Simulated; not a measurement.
According to plane-wave PAW PBEsol, SiO2 in the orthorhombic phase (Pbcn; Si on 4c, O on 8d) relaxes to a = 4.082 Å, b = 5.041 Å, c = 4.496 Å. Si has 6 nearest neighbours from 1.77 Å (octahedral); O has 3 nearest neighbours from 1.77 Å (trigonal planar). Against the elements it lies at -2.69 eV/atom, with no fitted shifts.

The Kohn–Sham gap is 5.63 eV (smallest direct gap 5.63 eV). The screened hybrid HSE06 puts the gap at 7.71 eV. Electrons at the band edge weigh 0.39, 0.42, 0.42 mₑ (principal values).

An equation-of-state fit gives a bulk modulus of 3070 kbar. The elastic constants imply a Debye temperature near 1190 K. Born charges are Si +3.95, O -1.97 e.

Measured, for comparison: V (Å³/atom) 7.57 [room temperature; 300 K; as given in Stixrude, Lithgow-Bertelloni (2024), HeFESTo parameters 010123, as shipped in burnman 2.1.0] against 7.71. The calculation is for a static lattice.

The first step of the workflow began from a Materials Project structure, measured or hypothetical; the Crystallography Open Database copy checked does not list it. It is not the phase usual at ambient conditions (space group No. 92, 152, 154). The cell was relaxed with PBEsol under the symmetry of its start; its stability against distortions is not shown here. The references are the lowest solids computed at this level, not always the standard phases (solids in place of the gases).

Potentials: the later of the program's two PAW sets.
